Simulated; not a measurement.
We consider hcp Y, described by PBE (PAW).

Numerical settings: plane-wave cutoff 500 eV, 16×16×1 k mesh (along the axes of the cell as run), Fermi–Dirac smearing 0.1 eV, scalar-relativistic PAW data made under PBE.

Problem. The (10-11) face has two possible terminations, as its atomic planes alternate between short and long spacings. What does this level give for the surface energy of the one cut through a short spacing, which leaves a single outermost plane a long spacing above the next?

Solution. 
- surface energy of the (10-11) face, cut through a short spacing: 1.22 J/m²

The slab of 12 atoms is relaxed and unreconstructed.

The computed numbers hold no vibrational or temperature effects.
